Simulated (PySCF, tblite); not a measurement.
# CH₆N₂: bond homolysis

Wanted: bond homolysis for CH₆N₂ (`CNN`).

Programs: tblite 0.8.0 and PySCF 2.14.0, with routines of our own; each step states its level. All values are computed. Atoms count from 0.

## Step 1: The starting structure

9 atoms, charge 0, multiplicity 1; geometry from: start built from the parent or by distance geometry.

## Step 2: Geometry optimisation with GFN2-xTB

The job: settings as JSON, then the geometry in Å.

```
{"job": {"kind": "relax", "xc": "GFN2-xTB", "basis": "xTB"}, "charge": 0, "multiplicity": 1}
C     -1.004300     0.201700     0.045200
N      0.148900    -0.538800    -0.159400
N      1.363700     0.115300    -0.198800
H     -1.884200    -0.483600     0.146300
H     -1.053000     0.872700     0.930400
H     -1.266700     0.830400    -0.854400
H      0.172100    -1.507400     0.185800
H      1.400800     1.041600     0.294200
H      2.149800    -0.519900    -0.012400
```

The run is started by

```
$ OMP_NUM_THREADS=1 python redox_run.py task.json out
```

This one command runs all jobs of the session in turn.

What it wrote:

```text
step      E/eV     max force
  0    -298.27968    3.012
  1    -298.46685    1.471
  2    -298.52133    0.896
  3    -298.60478    1.066
  4    -298.65171    1.133
  5    -298.69009    0.755
  6    -298.72377    0.416
  7    -298.74202    0.458
  8    -298.77527    0.416
  9    -298.79046    0.464
 10    -298.80024    0.257
 11    -298.80618    0.263
 12    -298.81116    0.263
 13    -298.81876    0.326
 14    -298.82933    0.316
 15    -298.84187    0.376
 16    -298.85437    0.385
 17    -298.86481    0.324
 18    -298.87410    0.291
 19    -298.88386    0.259
 20    -298.89067    0.217
 21    -298.89397    0.499
 22    -298.89904    0.239
 23    -298.90347    0.198
 24    -298.90950    0.300
 25    -298.91511    0.338
 26    -298.92187    0.256
 27    -298.92746    0.267
 28    -298.93272    0.248
 29    -298.93593    0.190
 30    -298.93861    0.189
 31    -298.94098    0.140
 32    -298.94373    0.090
 33    -298.94454    0.081
 34    -298.94506    0.056
 35    -298.94531    0.033
 36    -298.94540    0.022
 37    -298.94544    0.017
 38    -298.94545    0.008
```

The steps of the relaxation: (not every step is listed)

| step | energy from step 0 (eV) | largest force (eV/Å) |
| --- | --- | --- |
| 0 | 0.0000 | 3.0118 |
| 1 | -0.1872 | 1.4712 |
| 2 | -0.2416 | 0.8960 |
| 3 | -0.3251 | 1.0665 |
| 4 | -0.3720 | 1.1329 |
| 5 | -0.4104 | 0.7555 |
| 6 | -0.4441 | 0.4162 |
| 7 | -0.4623 | 0.4582 |
| 8 | -0.4956 | 0.4156 |
| 10 | -0.5206 | 0.2568 |
| 12 | -0.5315 | 0.2631 |
| 14 | -0.5497 | 0.3156 |
| 16 | -0.5747 | 0.3849 |
| 18 | -0.5944 | 0.2907 |
| 20 | -0.6110 | 0.2172 |
| 22 | -0.6194 | 0.2390 |
| 24 | -0.6298 | 0.3003 |
| 26 | -0.6422 | 0.2562 |
| 28 | -0.6530 | 0.2481 |
| 30 | -0.6589 | 0.1887 |
| 32 | -0.6641 | 0.0899 |
| 33 | -0.6649 | 0.0810 |
| 34 | -0.6654 | 0.0564 |
| 35 | -0.6656 | 0.0332 |
| 36 | -0.6657 | 0.0221 |
| 37 | -0.6658 | 0.0168 |
| 38 | -0.6658 | 0.0083 |

Distances of close pairs at the start and the end, largest changes first:

| bond | before (Å) | after (Å) | change (Å) |
| --- | --- | --- | --- |
| C0–N1 | 1.386 | 1.448 | +0.063 |
| C0–H5 | 1.128 | 1.088 | -0.040 |
| N1–N2 | 1.380 | 1.420 | +0.040 |
| C0–H3 | 1.120 | 1.088 | -0.032 |
| N2–H7 | 1.050 | 1.023 | -0.027 |
| N2–H8 | 1.028 | 1.014 | -0.013 |
| C0–H4 | 1.112 | 1.100 | -0.012 |
| N1–H6 | 1.029 | 1.025 | -0.004 |

The final coordinates are the input of the step that follows.

## Step 3: Harmonic vibrations with GFN2-xTB

The job: settings as JSON, then the geometry in Å.

```
{"job": {"kind": "ir", "xc": "GFN2-xTB", "basis": "xTB"}, "charge": 0, "multiplicity": 1}
C     -1.066012     0.180460    -0.030906
N      0.143534    -0.611001    -0.121085
N      1.281909     0.234136    -0.203262
H     -1.919359    -0.494585    -0.037356
H     -1.111018     0.809798     0.869879
H     -1.106396     0.825711    -0.906088
H      0.194223    -1.253460     0.675688
H      1.553264     0.627512     0.701421
H      2.056978    -0.306583    -0.571412
```

What it wrote:

```text
mode    cm-1     km/mol
  1     218.0      3.11
  2     248.2     48.43
  3     411.4     11.67
  4     851.7     62.99
  5     935.3     90.17
  6    1000.1     30.82
  7    1099.6      3.67
  8    1170.5      9.31
  9    1184.4     20.24
 10    1241.3      7.34
 11    1393.3      4.06
 12    1409.2      1.76
 13    1471.8      5.05
 14    1493.7      4.22
 15    1552.1     14.23
 16    2869.8     97.04
 17    3025.3     31.13
 18    3033.5     21.17
 19    3192.7     68.59
 20    3238.6     40.55
 21    3399.5      6.98
ZPE 205.996  H(298)-E 220.046  G(298)-E 139.146 kJ/mol  S 271.34 J/(mol K)
```

The strongest bands and the atoms that carry them (share of the mass-weighted mode):

| cm⁻¹ | km/mol | atoms |
| --- | --- | --- |
| 248 | 48.4 | H8 44 %, H7 42 % |
| 852 | 63.0 | H6 48 %, N1 18 %, N2 13 % |
| 935 | 90.2 | H8 21 %, N2 20 %, H7 15 %, H5 14 % |
| 1000 | 30.8 | C0 26 %, H3 16 %, H8 14 %, H7 11 % |
| 2870 | 97.0 | H4 93 % |
| 3025 | 31.1 | H3 87 % |
| 3193 | 68.6 | H6 91 % |
| 3239 | 40.5 | H7 91 % |

## Step 4: Relaxing the molecule at PBE0-D3(BJ)/def2-SVP

Settings changed since step 3:

```diff
@@ -1,2 +1,2 @@
-{"job": {"kind": "ir", "xc": "GFN2-xTB", "basis": "xTB"}, "charge": 0, "multiplicity": 1}
+{"job": {"xc": "PBE0", "basis": "def2-SVP", "d3": "d3bj", "grid": 1, "kind": "geom"}, "charge": 0, "multiplicity": 1}
 C     -1.066012     0.180460    -0.030906
```

What it wrote:

```text
step   0  E = -150.88501543  max force = 0.014321
step   1  E = -150.88565246  max force = 0.005485
step   2  E = -150.88582031  max force = 0.001027
step   3  E = -150.88588806  max force = 0.000853
step   4  E = -150.88593281  max force = 0.001238
step   5  E = -150.88594351  max force = 0.000744
step   6  E = -150.88594827  max force = 0.000366
optimisation converged
```

It took 11 s on 1 thread of Intel Xeon Platinum 8375C at 2.90GHz, shared host.

The steps of the relaxation:

| step | energy from step 0 (eV) | largest force component (eV/Å) |
| --- | --- | --- |
| 0 | 0.0000 | 0.7364 |
| 1 | -0.0173 | 0.2821 |
| 2 | -0.0219 | 0.0528 |
| 3 | -0.0237 | 0.0439 |
| 4 | -0.0250 | 0.0637 |
| 5 | -0.0253 | 0.0383 |
| 6 | -0.0254 | 0.0188 |

Distances of close pairs at the start and the end, largest changes first:

| bond | before (Å) | after (Å) | change (Å) |
| --- | --- | --- | --- |
| N1–N2 | 1.420 | 1.397 | -0.023 |
| C0–H3 | 1.088 | 1.102 | +0.013 |
| C0–H4 | 1.100 | 1.113 | +0.013 |
| C0–H5 | 1.088 | 1.100 | +0.012 |
| C0–N1 | 1.448 | 1.440 | -0.008 |
| N1–H6 | 1.025 | 1.021 | -0.004 |
| N2–H8 | 1.014 | 1.016 | +0.002 |
| N2–H7 | 1.023 | 1.024 | +0.001 |

The final coordinates are the input of the step that follows.

| at the end point | value |
| --- | --- |
| point group (found at 0.08 Å tolerance) | C1 |
| rotational constants (GHz, main isotopes) | 40.035, 9.633, 8.616 |
| dipole moment (D) | 1.92 |

## Step 5: Harmonic vibrations (CH₆N₂): PBE0-D3(BJ)/def2-SVP

The job: settings as JSON, then the geometry in Å.

```
{"job": {"xc": "PBE0", "basis": "def2-SVP", "d3": "d3bj", "grid": 2, "kind": "hessian"}, "charge": 0, "multiplicity": 1}
C     -1.038236     0.226734    -0.149031
N      0.166884    -0.560887    -0.170299
N      1.305885     0.220957     0.040208
H     -1.903852    -0.430462    -0.328543
H     -1.217406     0.774221     0.802764
H     -0.999488     0.974721    -0.954995
H      0.090815    -1.333476     0.492908
H      1.514781     0.369676     1.031418
H      2.110425    -0.229245    -0.387766
```

What it wrote:

```text
coarse grid: 6936 points
cycle   1  E = -150.8491643577  dE =  1.659e-01  |g| = 3.144e-01  |ddm| = 2.782e+00
cycle   2  E = -150.8507497008  dE = -1.585e-03  |g| = 3.161e-01  |ddm| = 6.202e-01
cycle   3  E = -150.8737164848  dE = -2.297e-02  |g| = 4.184e-02  |ddm| = 3.147e-01
cycle   4  E = -150.8740588220  dE = -3.423e-04  |g| = 9.433e-03  |ddm| = 4.388e-02
cycle   5  E = -150.8740756370  dE = -1.682e-05  |g| = 3.802e-03  |ddm| = 1.089e-02
cycle   6  E = -150.8740790356  dE = -3.399e-06  |g| = 4.208e-04  |ddm| = 3.396e-03
final grid: 65424 points
cycle   7  E = -150.8859662011  dE = -1.154e-05  |g| = 6.795e-03  |ddm| = 1.455e-02
cycle   8  E = -150.8859623323  dE =  3.869e-06  |g| = 8.002e-03  |ddm| = 1.349e-02
cycle   9  E = -150.8859773146  dE = -1.498e-05  |g| = 3.557e-04  |ddm| = 7.270e-03
cycle  10  E = -150.8859773404  dE = -2.579e-08  |g| = 1.113e-04  |ddm| = 3.519e-04
cycle  11  E = -150.8859773431  dE = -2.763e-09  |g| = 1.693e-05  |ddm| = 1.003e-04
cycle  12  E = -150.8859773432  dE = -7.037e-11  |g| = 3.402e-06  |ddm| = 2.597e-05
converged SCF energy = -150.8859773432

mode    cm-1
  1     257.4
  2     301.0
  3     458.1
  4     780.8
  5     895.8
  6    1000.9
  7    1143.1
  8    1200.5
  9    1241.5
 10    1333.3
 11    1421.5
 12    1460.8
 13    1480.6
 14    1520.5
 15    1662.5
 16    2959.3
 17    3095.6
 18    3155.7
 19    3450.4
 20    3485.2
 21    3605.1
ZPE 214.787  H(298)-E 228.416  G(298)-E 148.488 kJ/mol  S 268.08 J/(mol K)
```

Run time: 56 s. Hardware: 1 thread of Intel Xeon Platinum 8375C at 2.90GHz, shared host; peak memory 1.1 GiB.

Zero-point energy 214.79 kJ/mol (xTB gave 206.00).

## Step 6: Single point (CH6N2): M06-2X/def2-TZVP

Geometry: PBE0-D3(BJ)/def2-SVP.

Settings changed since step 5:

```diff
@@ -1,2 +1,2 @@
-{"job": {"xc": "PBE0", "basis": "def2-SVP", "d3": "d3bj", "grid": 2, "kind": "hessian"}, "charge": 0, "multiplicity": 1}
+{"job": {"kind": "sp", "xc": "M06-2X", "basis": "def2-TZVP", "grid": 3}, "charge": 0, "multiplicity": 1}
 C     -1.038236     0.226734    -0.149031
```

What it wrote:

```text
coarse grid: 30256 points
cycle   1  E = -151.1393806665  dE =  2.553e-01  |g| = 2.808e-01  |ddm| = 1.947e+00
cycle   2  E = -151.1517045816  dE = -1.232e-02  |g| = 1.775e-01  |ddm| = 4.399e-01
cycle   3  E = -151.1580086753  dE = -6.304e-03  |g| = 5.121e-02  |ddm| = 1.674e-01
cycle   4  E = -151.1585253351  dE = -5.167e-04  |g| = 1.016e-02  |ddm| = 3.630e-02
cycle   5  E = -151.1585480029  dE = -2.267e-05  |g| = 3.354e-03  |ddm| = 1.060e-02
cycle   6  E = -151.1585506451  dE = -2.642e-06  |g| = 8.546e-04  |ddm| = 2.798e-03
final grid: 100776 points
cycle   7  E = -151.1592092291  dE = -4.365e-06  |g| = 7.165e-04  |ddm| = 8.451e-03
cycle   8  E = -151.1592092954  dE = -6.628e-08  |g| = 5.907e-04  |ddm| = 1.190e-03
cycle   9  E = -151.1592093619  dE = -6.656e-08  |g| = 1.085e-04  |ddm| = 3.844e-04
cycle  10  E = -151.1592093650  dE = -3.078e-09  |g| = 2.167e-05  |ddm| = 1.434e-04
converged SCF energy = -151.1592093650
```

Wall time 7.7 s (1 thread of Intel Xeon Platinum 8375C at 2.90GHz, shared host).

## Step 7: Geometry optimisation with GFN2-xTB

This step treats N2H3 radical, labelled `[NH]N` (the label fixes atoms and charge, not where charge and spin sit).

The job: settings as JSON, then the geometry in Å.

```
{"job": {"kind": "relax", "xc": "GFN2-xTB", "basis": "xTB"}, "charge": 0, "multiplicity": 2}
N      0.183100    -0.567000    -0.175600
N      1.295200     0.229600     0.017200
H      0.108300    -1.341100     0.496100
H      1.512300     0.384300     1.010800
H      2.107200    -0.233100    -0.376400
```

What it wrote:

```text
step      E/eV     max force
  0    -196.79203    1.573
  1    -196.85731    0.957
  2    -196.97996    1.951
  3    -197.09604    2.358
  4    -197.27723    1.955
  5    -197.39357    1.298
  6    -197.48253    1.045
  7    -197.51473    0.872
  8    -197.51835    0.637
  9    -197.52953    0.216
 10    -197.53151    0.181
 11    -197.53725    0.173
 12    -197.53819    0.156
 13    -197.54229    0.358
 14    -197.54489    0.408
 15    -197.54756    0.188
 16    -197.54829    0.086
 17    -197.54853    0.078
 18    -197.54892    0.074
 19    -197.54918    0.053
 20    -197.54931    0.032
 21    -197.54933    0.018
 22    -197.54935    0.016
 23    -197.54937    0.012
 24    -197.54937    0.006
```

Step by step:

| step | energy from step 0 (eV) | largest force (eV/Å) |
| --- | --- | --- |
| 0 | 0.0000 | 1.5734 |
| 1 | -0.0653 | 0.9566 |
| 2 | -0.1879 | 1.9507 |
| 3 | -0.3040 | 2.3582 |
| 4 | -0.4852 | 1.9550 |
| 5 | -0.6015 | 1.2979 |
| 6 | -0.6905 | 1.0452 |
| 7 | -0.7227 | 0.8722 |
| 8 | -0.7263 | 0.6372 |
| 9 | -0.7375 | 0.2162 |
| 10 | -0.7395 | 0.1815 |
| 11 | -0.7452 | 0.1731 |
| 12 | -0.7462 | 0.1557 |
| 13 | -0.7503 | 0.3581 |
| 14 | -0.7529 | 0.4077 |
| 15 | -0.7555 | 0.1879 |
| 16 | -0.7563 | 0.0858 |
| 17 | -0.7565 | 0.0782 |
| 18 | -0.7569 | 0.0744 |
| 19 | -0.7571 | 0.0530 |
| 20 | -0.7573 | 0.0319 |
| 21 | -0.7573 | 0.0182 |
| 22 | -0.7573 | 0.0164 |
| 23 | -0.7573 | 0.0120 |
| 24 | -0.7573 | 0.0059 |

Distances of close pairs at the start and the end, largest changes first:

| bond | before (Å) | after (Å) | change (Å) |
| --- | --- | --- | --- |
| N0–N1 | 1.381 | 1.335 | -0.047 |
| N1–H3 | 1.029 | 1.017 | -0.012 |
| N0–H2 | 1.028 | 1.020 | -0.008 |
| N1–H4 | 1.014 | 1.011 | -0.003 |

The final coordinates are the input of the step that follows.

## Step 8: Vibrational analysis with GFN2-xTB

The job: settings as JSON, then the geometry in Å.

```
{"job": {"kind": "ir", "xc": "GFN2-xTB", "basis": "xTB"}, "charge": 0, "multiplicity": 2}
N      0.447349    -0.911187    -0.205074
N      1.325510     0.046268     0.101001
H     -0.205269    -1.042045     0.567401
H      1.547157     0.280565     1.065213
H      2.091287     0.099129    -0.556443
```

What it wrote:

```text
mode    cm-1     km/mol
  1     548.6     65.14
  2     646.8    196.87
  3    1037.4     31.01
  4    1338.1      4.22
  5    1370.3     25.14
  6    1469.9      5.68
  7    3267.2     23.84
  8    3316.6     29.62
  9    3423.3      0.58
ZPE 98.204  H(298)-E 109.122  G(298)-E 38.218 kJ/mol  S 237.82 J/(mol K)
```

The strongest bands and the atoms that carry them (share of the mass-weighted mode):

| cm⁻¹ | km/mol | atoms |
| --- | --- | --- |
| 549 | 65.1 | H3 53 %, H2 17 %, N1 16 % |
| 647 | 196.9 | H4 48 %, H2 42 % |
| 1037 | 31.0 | H4 35 %, H3 30 %, H2 27 % |
| 1338 | 4.2 | N0 51 %, N1 39 % |
| 1370 | 25.1 | H2 59 %, H3 13 %, N1 12 %, N0 11 % |
| 1470 | 5.7 | H4 48 %, H3 37 %, N1 11 % |
| 3267 | 23.8 | H3 88 % |
| 3317 | 29.6 | H2 88 % |

## Step 9: Geometry optimisation at PBE0-D3(BJ)/def2-SVP

This step treats N₂H₃ radical, labelled `[NH]N` (the label fixes atoms and charge, not where charge and spin sit).

The job: settings as JSON, then the geometry in Å.

```
{"job": {"xc": "PBE0", "basis": "def2-SVP", "d3": "d3bj", "grid": 1, "kind": "geom"}, "charge": 0, "multiplicity": 2}
N      0.447349    -0.911187    -0.205074
N      1.325510     0.046268     0.101001
H     -0.205269    -1.042045     0.567401
H      1.547157     0.280565     1.065213
H      2.091287     0.099129    -0.556443
```

What it wrote:

```text
step   0  E = -111.01753803  max force = 0.011695
step   1  E = -111.01690602  max force = 0.008461
step   2  E = -111.01769999  max force = 0.003926
step   3  E = -111.01808409  max force = 0.002631
step   4  E = -111.01819534  max force = 0.003337
step   5  E = -111.01826978  max force = 0.001018
step   6  E = -111.01829019  max force = 0.000176
step   7  E = -111.01829052  max force = 0.000079
optimisation converged
```

It took 7.3 s on 1 thread of Intel Xeon Platinum 8375C at 2.90GHz, shared host.

Step by step: (the energy doesn't fall at every step)

| step | energy from step 0 (eV) | largest force component (eV/Å) |
| --- | --- | --- |
| 0 | 0.0000 | 0.6014 |
| 1 | 0.0172 | 0.4351 |
| 2 | -0.0044 | 0.2019 |
| 3 | -0.0149 | 0.1353 |
| 4 | -0.0179 | 0.1716 |
| 5 | -0.0199 | 0.0523 |
| 6 | -0.0205 | 0.0091 |
| 7 | -0.0205 | 0.0041 |

Close pairs (by a distance rule), those that changed most:

| bond | before (Å) | after (Å) | change (Å) |
| --- | --- | --- | --- |
| N0–H2 | 1.020 | 1.027 | +0.008 |
| N1–H4 | 1.011 | 1.015 | +0.004 |
| N1–H3 | 1.017 | 1.019 | +0.003 |
| N0–N1 | 1.335 | 1.335 | -0.000 |

The final coordinates are the input of the step that follows.

| at the end point | value |
| --- | --- |
| point group (found at 0.08 Å tolerance) | C1 |
| rotational constants (GHz, main isotopes) | 204.1, 31.240, 27.490 |
| dipole moment (D) | 2.65 |
| ⟨S²⟩ | 0.753 |

## Step 10: Harmonic vibrations (N₂H₃ radical): PBE0-D3(BJ)/def2-SVP

The job: settings as JSON, then the geometry in Å.

```
{"job": {"xc": "PBE0", "basis": "def2-SVP", "d3": "d3bj", "grid": 2, "kind": "hessian"}, "charge": 0, "multiplicity": 2}
N      0.328816    -0.450930    -0.428734
N      1.457243    -0.135014     0.210081
H     -0.422444    -0.331621     0.261648
H      1.538422    -0.228340     1.221890
H      2.303408    -0.382652    -0.292517
```

What it wrote:

```text
coarse grid: 3984 points
cycle   1  E = -110.9870176145  dE =  9.612e-02  |g| = 2.049e-01  |ddm| = 1.541e+00
cycle   2  E = -110.9845778512  dE =  2.440e-03  |g| = 2.453e-01  |ddm| = 4.786e-01
cycle   3  E = -111.0109508344  dE = -2.637e-02  |g| = 3.931e-02  |ddm| = 2.605e-01
cycle   4  E = -111.0116047103  dE = -6.539e-04  |g| = 2.292e-02  |ddm| = 4.179e-02
cycle   5  E = -111.0118334714  dE = -2.288e-04  |g| = 5.825e-03  |ddm| = 1.890e-02
cycle   6  E = -111.0118624701  dE = -2.900e-05  |g| = 1.663e-03  |ddm| = 9.295e-03
cycle   7  E = -111.0118651163  dE = -2.646e-06  |g| = 4.097e-04  |ddm| = 3.074e-03
final grid: 38104 points
cycle   8  E = -111.0182944864  dE = -7.829e-06  |g| = 3.645e-03  |ddm| = 7.675e-03
cycle   9  E = -111.0182930498  dE =  1.437e-06  |g| = 4.144e-03  |ddm| = 6.262e-03
cycle  10  E = -111.0183004405  dE = -7.391e-06  |g| = 4.043e-04  |ddm| = 3.195e-03
cycle  11  E = -111.0183005095  dE = -6.898e-08  |g| = 1.094e-04  |ddm| = 4.114e-04
cycle  12  E = -111.0183005155  dE = -6.012e-09  |g| = 2.125e-05  |ddm| = 1.019e-04
cycle  13  E = -111.0183005163  dE = -7.547e-10  |g| = 6.285e-06  |ddm| = 6.024e-05
cycle  14  E = -111.0183005163  dE = -7.350e-11  |g| = 1.368e-06  |ddm| = 2.126e-05
converged SCF energy = -111.0183005163

mode    cm-1
  1     558.4
  2     715.0
  3    1139.1
  4    1325.7
  5    1477.8
  6    1644.7
  7    3457.2
  8    3506.0
  9    3657.6
ZPE 104.563  H(298)-E 115.347  G(298)-E 44.611 kJ/mol  S 237.25 J/(mol K)
```

Wall time 20 s (1 thread of Intel Xeon Platinum 8375C at 2.90GHz, shared host); peak memory 0.67 GiB.

Zero-point energy 104.56 kJ/mol (xTB gave 98.20).

## Step 11: Single point (CH3 radical): M06-2X/def2-TZVP

Geometry: PBE0-D3(BJ)/def2-SVP.

The job: settings as JSON, then the geometry in Å.

```
{"job": {"kind": "sp", "xc": "M06-2X", "basis": "def2-TZVP", "grid": 3}, "charge": 0, "multiplicity": 2}
C     -1.284534     0.388558    -0.168779
H     -1.855332    -0.522491    -0.350988
H     -1.105598     0.724552     0.853017
H     -0.892744     0.963548    -1.008336
```

What it wrote:

```text
coarse grid: 12600 points
cycle   1  E = -39.8187139634  dE = -1.898e-01  |g| = 8.040e-02  |ddm| = 8.032e-01
cycle   2  E = -39.8227362290  dE = -4.022e-03  |g| = 3.326e-02  |ddm| = 9.947e-02
cycle   3  E = -39.8233474476  dE = -6.112e-04  |g| = 1.694e-02  |ddm| = 3.085e-02
cycle   4  E = -39.8235319367  dE = -1.845e-04  |g| = 2.904e-03  |ddm| = 1.269e-02
cycle   5  E = -39.8235454307  dE = -1.349e-05  |g| = 6.019e-04  |ddm| = 5.616e-03
cycle   6  E = -39.8235459858  dE = -5.551e-07  |g| = 4.836e-05  |ddm| = 1.327e-03
final grid: 43544 points
cycle   7  E = -39.8236877756  dE = -4.076e-06  |g| = 6.318e-04  |ddm| = 2.017e-03
cycle   8  E = -39.8236879680  dE = -1.924e-07  |g| = 3.441e-04  |ddm| = 6.040e-04
cycle   9  E = -39.8236880292  dE = -6.119e-08  |g| = 1.025e-04  |ddm| = 2.499e-04
cycle  10  E = -39.8236880378  dE = -8.658e-09  |g| = 1.647e-05  |ddm| = 1.092e-04
converged SCF energy = -39.8236880378
```

Wall time 1.8 s (1 thread of Intel Xeon Platinum 8375C at 2.90GHz, shared host).

## Step 12: Single point (N₂H₃ radical): M06-2X/def2-TZVP

Geometry: PBE0-D3(BJ)/def2-SVP.

The job: settings as JSON, then the geometry in Å.

```
{"job": {"kind": "sp", "xc": "M06-2X", "basis": "def2-TZVP", "grid": 3}, "charge": 0, "multiplicity": 2}
N      0.328816    -0.450930    -0.428734
N      1.457243    -0.135014     0.210081
H     -0.422444    -0.331621     0.261648
H      1.538422    -0.228340     1.221890
H      2.303408    -0.382652    -0.292517
```

What it wrote:

```text
coarse grid: 17656 points
cycle   1  E = -111.1979129117  dE =  1.087e-01  |g| = 1.966e-01  |ddm| = 1.124e+00
cycle   2  E = -111.2055268131  dE = -7.614e-03  |g| = 1.922e-01  |ddm| = 3.315e-01
cycle   3  E = -111.2198165638  dE = -1.429e-02  |g| = 3.814e-02  |ddm| = 1.379e-01
cycle   4  E = -111.2205802327  dE = -7.637e-04  |g| = 1.218e-02  |ddm| = 2.733e-02
cycle   5  E = -111.2207094136  dE = -1.292e-04  |g| = 5.714e-03  |ddm| = 1.414e-02
cycle   6  E = -111.2207474794  dE = -3.807e-05  |g| = 2.651e-03  |ddm| = 8.851e-03
cycle   7  E = -111.2207575452  dE = -1.007e-05  |g| = 8.773e-04  |ddm| = 5.049e-03
cycle   8  E = -111.2207585965  dE = -1.051e-06  |g| = 1.918e-04  |ddm| = 1.867e-03
final grid: 57232 points
cycle   9  E = -111.2209463462  dE = -2.293e-06  |g| = 6.847e-04  |ddm| = 3.663e-03
cycle  10  E = -111.2209464114  dE = -6.515e-08  |g| = 6.921e-04  |ddm| = 8.978e-04
cycle  11  E = -111.2209465996  dE = -1.882e-07  |g| = 1.351e-04  |ddm| = 3.420e-04
cycle  12  E = -111.2209466150  dE = -1.542e-08  |g| = 6.725e-05  |ddm| = 1.880e-04
cycle  13  E = -111.2209466188  dE = -3.790e-09  |g| = 2.489e-05  |ddm| = 7.910e-05
converged SCF energy = -111.2209466188
```

It took 4.9 s on 1 thread of Intel Xeon Platinum 8375C at 2.90GHz, shared host.

(Part 1 of 3 ends here.)
